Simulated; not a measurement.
Compare A (`C=NC(=C)C`) with its isomer B (`C#CCCN`).

Gas-phase electronic energies from the program, PBE0-D4/def2-TZVP geometries. CCSD(T)/CBS adds triple-zeta CCSD(T) − MP2 to the extrapolated MP2 energy (def2 sets, frozen cores). Functionals use def2-TZVPP. B3LYP here is the variant with VWN-RPA as its local correlation; programs differ in this. Each species was taken in one conformer, which may not be the lowest.

(1) Which isomer does CCSD(T)/CBS put lower? Give the gap. (An estimate is asked.)

(2) Give E(B) − E(A) in kJ/mol with PBE0-D4, MP2/def2-TZVPP, ωB97M-V, CCSD/def2-TZVPP, B3LYP, HF/def2-TZVPP, B2PLYP. (Best estimate.)

Largest T1 diagnostic: 0.012.

Answers

(1) The program gave: A, by 61.0 kJ/mol.

(2) Computed: PBE0-D4 73.5, MP2/def2-TZVPP 55.1, ωB97M-V 65.5, CCSD/def2-TZVPP 61.6, B3LYP 73.6, HF/def2-TZVPP 61.8, B2PLYP 66.4. None reverses the order clearly.

The D4 term adds +4.0 kJ/mol with B3LYP and +2.0 kJ/mol with PBE0; it sums over pairs of atoms, weighted by their polarisabilities, and B3LYP, whose exchange is more repulsive, gets the larger term. From PBE to PBE0 (25 % exact exchange), in def2-TZVPP and without D4, E(B) − E(A) moves by −7.5 kJ/mol.

Wall-clock times of runs on species here (12 atoms): PBE0-D4/def2-TZVPP single point (2 runs), 1.9 to 3.8 s each; CCSD(T)/def2-TZVPP single point (2 runs), 1.7 to 3.6 min each. They ran on 4 threads of Arm Neoverse N1 or Arm Neoverse V2. The hosts were shared, so the times are rough. The program was a development build.
